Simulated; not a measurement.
System: spinel ZnGa2O4. Method: PBE+SOC (PAW).

Numerical settings: plane-wave cutoff 520 eV, 8×8×8 k mesh, Fermi–Dirac smearing 0.01 eV, PAW data made under PBE.

Cell (measured lattice):

```
CELL_PARAMETERS angstrom
      0.00000     4.16790     4.16790
      4.16790     0.00000     4.16790
      4.16790     4.16790     0.00000
ATOMIC_POSITIONS crystal
  Zn 0.00000 0.00000 0.00000
  Zn 0.25000 0.25000 0.25000
  Ga 0.62500 0.12500 0.62500
  Ga 0.12500 0.62500 0.62500
  Ga 0.62500 0.62500 0.12500
  Ga 0.62500 0.62500 0.62500
  O  0.38630 0.84110 0.38630
  O  0.40890 0.86370 0.86370
  O  0.38630 0.38630 0.84110
  O  0.86370 0.40890 0.86370
  O  0.38630 0.38630 0.38630
  O  0.86370 0.86370 0.86370
  O  0.84110 0.38630 0.38630
  O  0.86370 0.86370 0.40890
```

Question: Give the computed band gap and smallest direct gap on the k points sampled.

Answer: 
- band gap: 2.61 eV (indirect)
- smallest direct gap on the k points sampled: 2.79 eV

Note: cell and atoms aren't relaxed at this level (largest force component 0.04 eV/Å, pressure 7.5 GPa).

Cost on a shared machine: very roughly 12 core-minutes.
